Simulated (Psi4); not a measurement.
**SClO2F (sulfuryl chloride fluoride): CCSD(T)/def2-SVP**

What is the energy change on altering one bond length of SClO2F (sulfuryl chloride fluoride) at CCSD(T)/def2-SVP? 

The results are computed with Psi4 1.11.

### Step 1. Starting point

The species is SClO2F (5 atoms), meant as a singlet with charge 0. As SMILES, `O=S(=O)(F)Cl`. The coordinates come from a PBE0-D4/def2-TZVP relaxation.

Bond lengths: O1–S2 1.410 Å, S2–O3 1.410 Å, S2–F4 1.551 Å, S2–Cl5 1.994 Å. Angles: O1–S2–O3 123.8°, O1–S2–F4 107.1°, O1–S2–Cl5 108.9°, O3–S2–F4 107.1°, O3–S2–Cl5 108.9°, F4–S2–Cl5 97.8°.

### Step 2. The energy at CCSD(T)/def2-SVP

The input, run_ase.py:

```python
import numpy as np
from ase.calculators.psi4 import Psi4
from ase import Atoms

atoms = Atoms(['O', 'S', 'O', 'F', 'Cl'], positions=[
    [-0.123540, -0.162690, 1.503010],
    [0.100210, -0.145140, 0.111160],
    [1.158000, -0.828940, -0.522160],
    [-1.214690, -0.608760, -0.568390],
    [0.080010, 1.745540, -0.523620],
])
calc = Psi4(atoms=atoms, method='ccsd(t)', basis='def2-SVP', memory='2200MB', num_threads=1, charge=0, multiplicity=1, label='calc', reference='rhf')
calc.psi4.set_options({'puream': True, 'e_convergence': 1e-09, 'd_convergence': 1e-08, 'scf_type': 'pk', 'num_frozen_docc': 13})
atoms.calc = calc

print(f'energy: {atoms.get_potential_energy():.6f} eV')
```

Launch:

```sh
python run_ase.py
```

calc.dat:

```text
[...]
  Running in c1 symmetry.
[...]
  Nuclear repulsion =  344.673643826859063
[...]
  Multiplicity = 1
[...]
  Nalpha       = 29
  Nbeta        = 29
[...]
    Number of basis functions: 78
[...]
   @RHF iter   1: -1105.34976814443326    6.26959e-01   9.95287e-03 ADIIS/DIIS
[...]
   @RHF iter  12: -1105.59512076041710   -5.45697e-12   5.14431e-09 DIIS
[...]
    Orbital Energies [Eh]
    ---------------------
    Doubly Occupied:
       1A   -104.877538     2A    -92.298511     3A    -26.394731
       4A    -20.618526     5A    -20.618523     6A    -10.642986
       7A     -9.296121     8A     -8.117904     9A     -8.113357
      10A     -8.113251    11A     -6.987451    12A     -6.986406
      13A     -6.986239    14A     -1.721352    15A     -1.524043
      16A     -1.425711    17A     -1.203103    18A     -0.945723
      19A     -0.824688    20A     -0.795703    21A     -0.791684
      22A     -0.712313    23A     -0.693449    24A     -0.617629
      25A     -0.593944    26A     -0.563112    27A     -0.551900
      28A     -0.532994    29A     -0.514197
[...]
  @RHF Final Energy: -1105.59512076041710
   => Energetics <=
    Nuclear Repulsion Energy =            344.6736438268590632
    One-Electron Energy =               -2212.4113534701523349
    Two-Electron Energy =                 762.1425888828761117
    Total Energy =                      -1105.5951207604171032
[...]
 Multipole Moments:
 ------------------------------------------------------------------------------------
     Multipole            Electronic (a.u.)      Nuclear  (a.u.)        Total (a.u.)
 ------------------------------------------------------------------------------------
 L = 1.  Multiply by 2.5417464519 to convert [e a0] to [Debye]
 Dipole X            :         -1.3314262            1.0720731           -0.2593531
 Dipole Y            :          1.2304201           -0.5844246            0.6459955
 Dipole Z            :         -1.2473485            0.8706793           -0.3766692
 Magnitude           :                                                    0.7914884
[...]
      * MP2 total energy                      = -1106.430349656840463
[...]
      * CCSD total energy                     = -1106.439568575769044
[...]
      * CCSD(T) total energy                  = -1106.463657119960089
```

Standard output:

```text
energy: -30108.409696 eV
```

Run time: 52 s. Hardware: 1 thread of AMD EPYC 7R43 (Zen 3), shared host; peak memory 0.38 GiB.

### Step 3. The distorted shape at the same level

The input, calc.inp:

```
memory 2.2 GB

molecule system {
  0 1
  O      0.533872     0.069107     1.842765
  S      0.757622     0.086657     0.450915
  O      1.815412    -0.597143    -0.182405
  F     -1.214690    -0.608760    -0.568390
  Cl     0.737422     1.977337    -0.183865
  symmetry c1
}

set {
  puream          true
  e_convergence   1e-09
  d_convergence   1e-08
  scf_type        pk
  num_frozen_docc 13
}

energy("ccsd(t)/def2-SVP")
```

Launch:

```sh
psi4 calc.inp calc.out -n 1
```

calc.out:

```text
[...]
  Running in c1 symmetry.
[...]
  Nuclear repulsion =  315.955364558426822
[...]
  Multiplicity = 1
[...]
  Nalpha       = 29
  Nbeta        = 29
[...]
    Number of basis functions: 78
[...]
   @RHF iter   1: -1105.13808969580236    9.65178e-02   1.06605e-02 ADIIS/DIIS
[...]
   @RHF iter  15: -1105.45781207854407   -5.00222e-12   7.53236e-09 DIIS
[...]
    Orbital Energies [Eh]
    ---------------------
    Doubly Occupied:
       1A   -104.922975     2A    -92.314001     3A    -26.236411
       4A    -20.676840     5A    -20.676829     6A    -10.686888
       7A     -9.315198     8A     -8.161806     9A     -8.156814
      10A     -8.156683    11A     -7.004908    12A     -7.004628
      13A     -7.004517    14A     -1.586768    15A     -1.467081
      16A     -1.428896    17A     -1.235570    18A     -0.916022
      19A     -0.786519    20A     -0.765370    21A     -0.753298
      22A     -0.631465    23A     -0.611391    24A     -0.601327
      25A     -0.580429    26A     -0.568472    27A     -0.563009
      28A     -0.553875    29A     -0.494256
[...]
  @RHF Final Energy: -1105.45781207854407
   => Energetics <=
    Nuclear Repulsion Energy =            315.9553645584268224
    One-Electron Energy =               -2155.1018611680383401
    Two-Electron Energy =                 733.6886845310675653
    Total Energy =                      -1105.4578120785438387
[...]
 Multipole Moments:
 ------------------------------------------------------------------------------------
     Multipole            Electronic (a.u.)      Nuclear  (a.u.)        Total (a.u.)
 ------------------------------------------------------------------------------------
 L = 1.  Multiply by 2.5417464519 to convert [e a0] to [Debye]
 Dipole X            :         -0.4578386            1.4991955            1.0413569
 Dipole Y            :          1.7385552           -0.4338254            1.3047297
 Dipole Z            :         -0.8617013            1.0914190            0.2297178
 Magnitude           :                                                    1.6850858
[...]
      * MP2 total energy                      = -1106.339895264590268
[...]
      * CCSD total energy                     = -1106.339297715375778
[...]
      * CCSD(T) total energy                  = -1106.375037436596585
[...]
```

Run time: 62 s. Hardware: 1 thread of AMD EPYC 7R43 (Zen 3), shared host; peak memory 0.38 GiB.

### Step 4. Outcome

Level: CCSD(T)/def2-SVP, 13 core orbitals frozen.

```
                                                         quantity           value
                                        first shape: total energy  -1106.46366 Eh
                 first shape: HOMO energy (Hartree–Fock orbitals)       -13.99 eV
                 first shape: LUMO energy (Hartree–Fock orbitals)         2.41 eV
               first shape: HOMO–LUMO gap (Hartree–Fock orbitals)        16.40 eV
        first shape: correlation energy (13 core orbitals frozen)      -868.5 mEh
                                      first shape: (T) correction      -24.09 mEh
                                       first shape: T1 diagnostic           0.015
                                    distorted shape: total energy  -1106.37504 Eh
             distorted shape: HOMO energy (Hartree–Fock orbitals)       -13.45 eV
             distorted shape: LUMO energy (Hartree–Fock orbitals)        -2.13 eV
           distorted shape: HOMO–LUMO gap (Hartree–Fock orbitals)        11.32 eV
    distorted shape: correlation energy (13 core orbitals frozen)      -917.2 mEh
                                  distorted shape: (T) correction      -35.74 mEh
                                   distorted shape: T1 diagnostic           0.023
energy change with the S2–F4 bond stretched from 1.551 to 2.326 Å        2.411 eV
```

**Reading.** With the S2–F4 bond stretched from 1.551 to 2.326 Å the energy rises by 2.41 eV (233 kJ/mol). The first shape isn't relaxed at this level, so the change isn't measured from a minimum. The triples (first shape) make up 2.8 % of the correlation energy. The T1 diagnostic (distorted shape) of 0.023 is above the customary mark for such species, so a single reference may not serve. The triples (distorted shape) make up 3.9 % of the correlation energy.
